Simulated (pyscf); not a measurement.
H₂N–SiH₂–OH + Cl–TiH(Cl)–Cl → HO–SiH₂–NH–Ti(Cl)(Cl)–Cl + hydrogen (H₂), a four-centre exchange (singlet surface; H–N, H–Ti broken, N–Ti, H–H formed). Optimised with ωB97X-D3(BJ)/def2-SVP in PySCF. Energies in kcal/mol from the separated reactants.

Small-basis levels: PySCF, no dispersion term, spherical d functions. 

**Question.** Quick B3LYP/6-31G*+LANL2DZ single points give ΔE‡ = 11.1 kcal/mol and ΔE = -27.3 kcal/mol. What does ωB97M-D3(BJ)/def2-TZVP give, and how far is the quick result from it?

**Answer.** ωB97M-D3(BJ)/def2-TZVP gives ΔE‡ = 8.2 kcal/mol and ΔE = -21.9 kcal/mol. B3LYP/6-31G*+LANL2DZ lies 2.9 kcal/mol over it in the barrier and 5.4 kcal/mol under it in the reaction energy, so on this step it does not hold to within 3.0 kcal/mol. ωB97M-D3(BJ)/def2-TZVP has limits of its own. On the reactant side the descent ends in an adduct with a N–Ti, O–Ti, Si–Ti contact, 28.3 kcal/mol under the separated species and 28.8 kcal/mol under the saddle at ωB97X-D3(BJ)/def2-TZVP. On the product side the descent ends in H₂ beside the other product, which has an O–Ti contact within itself (not fully relaxed), 1.1 kcal/mol under the separated species and 31.1 kcal/mol under the saddle at ωB97X-D3(BJ)/def2-TZVP. What is counted as formed (N–Ti) is already present as a longer contact in the reactant adduct; forming that adduct is a step of its own. At the saddle there is also a short H–Ti contact that neither side keeps. At ωB97X-D3(BJ)/def2-TZVP the barrier from the zero used here is 0.6 kcal/mol. HO–SiH₂–NH–Ti(Cl)(Cl)–Cl is closed into a ring by a dative O–Ti contact, which also brings Si close to Ti. One saddle was located; it need not be the lowest between these sides.
